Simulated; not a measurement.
Input: A basis named .json is the Basis Set Exchange file of that set.

Input:
```yaml
crystal:
  periodic: [false, false, false]
  atoms:
    - {symbol: Si, position_ang: [0.08512521, 0.08333339, 0.08368655]}
    - {symbol: H, position_ang: [-0.93940997, -0.90765273, 0.67751647]}
    - {symbol: H, position_ang: [-0.91388705, 0.68123940, -0.93063229]}
    - {symbol: H, position_ang: [0.66154409, -0.94025419, -0.91849584]}
basis:
  gaussian:
    orbitals: aug-cc-pV_D+d_Z.json
total_charge: -1
magnetization: {spin_polarized: false}
correlation: {method: ccsd_t, electrons: outside_noble_gas}
output: {forces: true}
```

### Question
What final total energy does it print?

### Answer
-290.80473 Eh (CCSD(T)/aug-cc-pV(D+d)Z). The basis has 59 functions.
